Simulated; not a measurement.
## SnI2: from a trial structure to a relaxed crystal

Level of theory: DFT PBE, scalar-relativistic, plane waves, PAW. Cutoff 420 eV, Γ-centred k mesh, Gaussian smearing, no spin polarisation in the final step.

SnI2 was placed on the marcasite structure type (Pnnm, No. 58), with Sn in place of Fe, I in place of S, at a guessed volume.

```
CELL_PARAMETERS angstrom
6.28804 0.00000 0.00000
0.00000 7.67450 0.00000
0.00000 0.00000 4.79094
ATOMIC_POSITIONS crystal
Sn 0.00000 0.00000 0.00000
Sn 0.50000 0.50000 0.50000
I 0.20040 0.37870 0.00000
I 0.79960 0.62130 0.00000
I 0.70040 0.12130 0.50000
I 0.29960 0.87870 0.50000
```

Cell and atoms relax at zero pressure; the relaxation can't lower the symmetry of the start. After a coarse first stage the cell is made exact in the group found at 0.06 Å.

Formation energies are uncorrected and refer to the elements' standard structures at the same level.

**Question.** What does it relax into?

**Answer.** It keeps Pnnm (No. 58). The result has the CaCl2 structure. Conventional cell: a = 7.356 Å, b = 7.761 Å, c = 4.666 Å. Around Sn lie 6 I at 3.20–3.22 Å; I is coordinated by 3 Sn at 3.20–3.22 Å.

```cif
data_structure
_symmetry_space_group_name_H-M 'Pnnm'
_symmetry_Int_Tables_number 58
_cell_length_a 7.3557
_cell_length_b 7.7609
_cell_length_c 4.6663
_cell_angle_alpha 90.000
_cell_angle_beta 90.000
_cell_angle_gamma 90.000
_cell_volume 266.38
loop_
_atom_site_label
_atom_site_type_symbol
_atom_site_symmetry_multiplicity
_atom_site_Wyckoff_symbol
_atom_site_fract_x
_atom_site_fract_y
_atom_site_fract_z
_atom_site_occupancy
Sn1 Sn 2 a 0.00000 0.00000 0.00000 1
I1 I 4 g 0.25669 0.33663 0.00000 1
```

**Question.** What are its volume, energy, density and gap?

**Answer.** The volume per atom is 44.40 Å³, the density is 4.64 g/cm³ and the energy over the elements is -0.494 eV/atom. The gap on the 4×4×6 mesh is 1.33 eV.

The final run used a 4×4×6 mesh on its 6-atom cell and 0.02 eV smearing. Spin–orbit coupling is left out. A structure relaxed within its symmetry needn't be a true minimum.

Cost: 3 runs of about 4.6 core-minutes in all, on Intel Xeon Platinum 8488C (Sapphire Rapids) (shared hosts).